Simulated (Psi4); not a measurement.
**MP2/cc-pVDZ (density fitting, density fitting for correlation, sweep point 6) run of SiH4O2 (Si(OH)2H2)**

What is the vertical singlet–triplet gap of SiH4O2 (Si(OH)2H2) at MP2/cc-pVDZ (density fitting, density fitting for correlation, sweep point 6)? 

Program for the calculation: Psi4 1.11.

### 1 The molecule

SiH4O2 has 7 atoms, charge 0, and is taken as a singlet. SMILES: `[H][Si]([H])(O)O`. Geometry: relaxed at GFN2-xTB. This is one conformer, not always the lowest.

Bond lengths: Si1–O2 1.634 Å, Si1–O4 1.617 Å, O2–H3 0.951 Å, O4–H5 0.954 Å, Si1–H6 1.456 Å, Si1–H7 1.462 Å. Angles: O2–Si1–O4 105.5°, Si1–O2–H3 120.5°, O2–Si1–H6 111.7°, O2–Si1–H7 109.2°, O4–Si1–H6 106.2°, O4–Si1–H7 110.7°, Si1–O4–H5 119.4°, H6–Si1–H7 113.2°.

### 2 A single-point energy at MP2/cc-pVDZ (density fitting, density fitting for correlation, sweep point 6)

h4o2si.py

```python
import psi4

psi4.set_memory('1600 MB')
psi4.set_num_threads(1)
psi4.set_output_file('h4o2si.out', False)

mol = psi4.geometry("""
Si    -0.252250     0.063680    -0.346570
O     -0.197710     0.044490     1.286260
H     -0.995730     0.127050     1.796570
O      1.284180    -0.072860    -0.831830
H      1.933660    -0.433900    -0.234220
H     -0.726770     1.342670    -0.855030
H     -1.045380    -1.071130    -0.815180
symmetry c1
""")

psi4.set_options({
    'puream': True,
    'scf_type': 'df',
    'num_frozen_docc': 7,
    'd_convergence': 1e-08,
    'e_convergence': 1e-08,
})

E = psi4.energy("mp2/cc-pVDZ")
print(f'total energy {E:.8f} hartree = {E * 27.211386:.5f} eV')
```

Run with:

```bash
python h4o2si.py
```

h4o2si.out, cut to the lines that bear on the results:

```text
[...]
  Running in c1 symmetry.
[...]
  Nuclear repulsion =  122.218765821461602
[...]
  Multiplicity = 1
[...]
  Nalpha       = 17
  Nbeta        = 17
[...]
    Number of basis functions: 66
[...]
   @DF-RHF iter   1:  -440.93629200843418   -6.93204e-01   8.47780e-03 ADIIS/DIIS
[...]
   @DF-RHF iter  11:  -441.06824652559897   -2.61480e-12   3.92406e-09 DIIS
[...]
    Orbital Energies [Eh]
    ---------------------
    Doubly Occupied:
       1A    -68.821584     2A    -20.557223     3A    -20.549218
       4A     -6.165605     5A     -4.273687     6A     -4.272460
       7A     -4.270812     8A     -1.359351     9A     -1.330638
      10A     -0.777715    11A     -0.708958    12A     -0.617827
      13A     -0.578413    14A     -0.543303    15A     -0.518843
      16A     -0.509574    17A     -0.440559
[...]
  @DF-RHF Final Energy:  -441.06824652559897
   => Energetics <=
    Nuclear Repulsion Energy =            122.2187658214616022
    One-Electron Energy =                -853.9824891071968977
    Two-Electron Energy =                 290.6954767601363301
    Total Energy =                       -441.0682465255989655
[...]
 Multipole Moments:
 ------------------------------------------------------------------------------------
     Multipole            Electronic (a.u.)      Nuclear  (a.u.)        Total (a.u.)
 ------------------------------------------------------------------------------------
 L = 1.  Multiply by 2.5417464519 to convert [e a0] to [Debye]
 Dipole X            :          0.8828907           -1.3424591           -0.4595684
 Dipole Y            :         -0.0470244           -0.1081995           -0.1552239
 Dipole Z            :          0.4859987            0.0433564            0.5293551
 Magnitude           :                                                    0.7179933
[...]
```

The script printed:

```text
total energy -441.54303493 hartree = -12014.99796 eV
```

Run time: 1.9 s. Hardware: 1 thread of Intel Xeon Platinum 8375C at 2.90GHz (Ice Lake), shared host; peak memory 0.26 GiB.

### 3 The triplet at the same level

h4o2si.py

```python
import psi4

psi4.set_memory('1600 MB')
psi4.set_num_threads(1)
psi4.set_output_file('run.log', False)

geom = psi4.geometry("""
0 3
Si    -0.252250     0.063680    -0.346570
O     -0.197710     0.044490     1.286260
H     -0.995730     0.127050     1.796570
O      1.284180    -0.072860    -0.831830
H      1.933660    -0.433900    -0.234220
H     -0.726770     1.342670    -0.855030
H     -1.045380    -1.071130    -0.815180
symmetry c1
""")

psi4.set_options({
    'basis': 'cc-pVDZ',
    'reference': 'uhf',
    'puream': True,
    'scf_type': 'df',
    'num_frozen_docc': 7,
    'd_convergence': 1e-08,
    'e_convergence': 1e-08,
    'maxiter': 150,
})

energy_value, wavefunction = psi4.energy("mp2", return_wfn=True)
print(f'mp2 energy: {energy_value:.10f} Eh')
```

Run with:

```bash
python h4o2si.py
```

run.log, cut to the lines that bear on the results:

```text
[...]
  Running in c1 symmetry.
[...]
  Nuclear repulsion =  122.218765821461602
[...]
  Multiplicity = 3
[...]
  Nalpha       = 18
  Nbeta        = 16
[...]
    Number of basis functions: 66
[...]
   @DF-UHF iter   1:  -440.60074980422718   -3.57662e-01   8.35671e-03 DIIS/ADIIS
[...]
   @DF-UHF iter  31:  -440.74968379186782   -6.08225e-12   6.69336e-09 DIIS
[...]
   @S^2 Observed:                2.033666243E+00
[...]
    Orbital Energies [Eh]
    ---------------------
    Alpha Occupied:
       1A    -68.838634     2A    -20.578399     3A    -20.569879
       4A     -6.181598     5A     -4.291661     6A     -4.289410
       7A     -4.287248     8A     -1.382795     9A     -1.353906
      10A     -0.817461    11A     -0.723798    12A     -0.689660
      13A     -0.639489    14A     -0.569218    15A     -0.562390
      16A     -0.537683    17A     -0.522830    18A     -0.113370
    Alpha Virtual:
      19A      0.166763    20A      0.178391    21A      0.232756
      22A      0.252941    23A      0.265639    24A      0.371841
      25A      0.412182    26A      0.518345    27A      0.534494
[...]
  @DF-UHF Final Energy:  -440.74968379186782
   => Energetics <=
    Nuclear Repulsion Energy =            122.2187658214616022
    One-Electron Energy =                -853.2000756032438176
    Two-Electron Energy =                 290.2316259899143915
    Total Energy =                       -440.7496837918678239
  UHF NO Occupations:
  HONO-2 :   16  A 1.9879229
  HONO-1 :   17  A 1.0000000
[...]
 Multipole Moments:
 ------------------------------------------------------------------------------------
     Multipole            Electronic (a.u.)      Nuclear  (a.u.)        Total (a.u.)
 ------------------------------------------------------------------------------------
 L = 1.  Multiply by 2.5417464519 to convert [e a0] to [Debye]
 Dipole X            :          1.2689138           -1.3424591           -0.0735454
 Dipole Y            :         -0.2703933           -0.1081995           -0.3785928
 Dipole Z            :          0.1873119            0.0433564            0.2306683
 Magnitude           :                                                    0.4493877
[...]
```

On the terminal:

```text
mp2 energy: -441.2360397507 Eh
```

Run time: 2.2 s. Hardware: 1 thread of Intel Xeon Platinum 8375C at 2.90GHz (Ice Lake), shared host; peak memory 0.26 GiB.

### 4 Results

At MP2/cc-pVDZ (density fitting, density fitting for correlation, sweep point 6), 7 core orbitals frozen:

```
                                                           quantity          value
                                              singlet: total energy  -441.54303 Eh
                       singlet: HOMO energy (Hartree–Fock orbitals)      -11.99 eV
                       singlet: LUMO energy (Hartree–Fock orbitals)        4.56 eV
                     singlet: HOMO–LUMO gap (Hartree–Fock orbitals)       16.55 eV
               singlet: correlation energy (7 core orbitals frozen)     -474.8 mEh
                                              triplet: total energy  -441.23604 Eh
triplet: HOMO energy (Hartree–Fock orbitals) (highest over α and β)       -3.08 eV
               triplet: correlation energy (7 core orbitals frozen)     -486.4 mEh
                         triplet: ⟨S²⟩ of the reference determinant          2.034
                   vertical energy of the triplet above the singlet       8.354 eV
```

What this shows: At this shape the triplet lies 8.35 eV (806 kJ/mol) above the singlet.
